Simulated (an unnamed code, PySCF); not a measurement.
System: dichloroborane, sum formula BHCl2, net charge 0, singlet state. 
Geometry from a B3LYP-D3(BJ)/def2-TZVP (unnamed code) optimisation:
```
B
H 1 1.1816
Cl 1 1.7421 2 119.57
Cl 1 1.7421 2 119.57 3 180.00
```


Wanted: enthalpy of formation at 298 K (from the atomisation energy, B3LYP-D3(BJ)/def2-TZVP harmonic zero-point and thermal terms from the unnamed code, and the atoms' enthalpies of formation in the G2/97 table, which holds older values for B and Si; no spin-orbit terms, and no core term in the frozen-core levels), in kcal/mol. Cores are frozen in the correlated levels unless marked. Open shells are spin-unrestricted. Spin-orbit coupling is left out. No relativistic terms. The coupled-cluster limit lacks core correlation, which all-electron functionals hold. CBS marks a two-point X^-3 extrapolation of the correlation energy; Hartree-Fock from the larger set. The bracket is a focal-point correction in the basis named.

| level | program | enthalpy of formation at 298 K (kcal/mol) | minus last row |
|---|---|---|---|
| HF/def2-TZVPD | PySCF | 9.4 | 69.1 |
| PBE0/STO-3G | unnamed code | -126.8 | -67.1 |
| CAM-B3LYP-D3(BJ)/def2-TZVPD | unnamed code + dftd3 | -58.5 | 1.2 |
| wB97M-V/def2-TZVPD | unnamed code | -63.5 | -3.8 |
| RPA@PBE/cc-pV(Q+d)Z | unnamed code | -33.0 | 26.7 |
| MP2/aug-cc-pV(T+d)Z | unnamed code | -64.6 | -4.9 |
| CCSD(T)/aug-cc-pV(T+d)Z | unnamed code | -51.7 | 8.0 |
| CCSD(T) with core electrons (1s frozen past Ne)/cc-pwCVTZ | unnamed code | -52.5 | 7.2 |
| RI-MP2/CBS(cc-pV(T+d)Z,cc-pV(Q+d)Z)+[CCSD(T)-MP2]/cc-pV(Q+d)Z | unnamed code | -59.3 | 0.4 |
| CCSD(T)/CBS(aug-cc-pV(T+d)Z,aug-cc-pV(Q+d)Z) | unnamed code | -59.7 | 0.0 |
